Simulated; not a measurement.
Program: an electronic-structure code.

The input (input.yaml):

```yaml
crystal:
  periodic: [false, false, false]
  atoms:
    - { symbol: C, position_ang: [-0.634661, -0.55607, -0.252326] }
    - { symbol: Si, position_ang: [0.431099, 0.720856, -0.892456] }
    - { symbol: Al, position_ang: [0.378587, -0.034901, 1.277131] }
    - { symbol: H, position_ang: [-1.422469, -1.226089, -0.619596] }
    - { symbol: H, position_ang: [0.460068, 1.219326, -2.33061] }
    - { symbol: H, position_ang: [0.787365, -0.123122, 2.817856] }
basis:
  gaussian: { orbitals: "6-31G*" }
hamiltonian:
  xc: pbe
neb:
  order_check: false
  images: 9
  f_tol: 0.05
  max_iterations: 3
  final_atoms:
    - { symbol: C, position_ang: [-0.35867138, -0.52219513, 0.15478371] }
    - { symbol: Si, position_ang: [0.63667124, 0.7002078, -0.67411109] }
    - { symbol: Al, position_ang: [1.03805821, 0.99574941, 1.73450273] }
    - { symbol: H, position_ang: [-1.17862098, -1.0796896, -0.32219182] }
    - { symbol: H, position_ang: [0.09430201, 0.79814695, -2.08516155] }
    - { symbol: H, position_ang: [-0.2317501, -0.89221942, 1.19217702] }
  initial_path: idpp
  optimiser: bfgs
```

Run as:

```bash
$ dft run input.yaml --threads 1 --pin off --max-ram 2048MiB --backend cpu --events-out ev --progress --plain --runs-dir out
```

What does the program answer?

The program refused the input.

```
Error: YAML parse error: error: line 27 column 14: unknown variant `bfgs`, expected one of quadratic_models, fire, lbfgs
  --> <input>:27:14
   |
25 |     - { symbol: H, position_ang: [-0.2317501, -0.89221942, 1.19217702] }
26 |   initial_path: idpp
27 |   optimiser: bfgs
   |              ^ unknown variant `bfgs`, expected one of quadratic_models, fire, lbfgs
```

Run time: the PBE/6-31G* path search behind this (6 atoms in its input) lasted 0.03 s of wall time on one thread of Arm Neoverse N1. The host was shared with other jobs. The program was a development build.
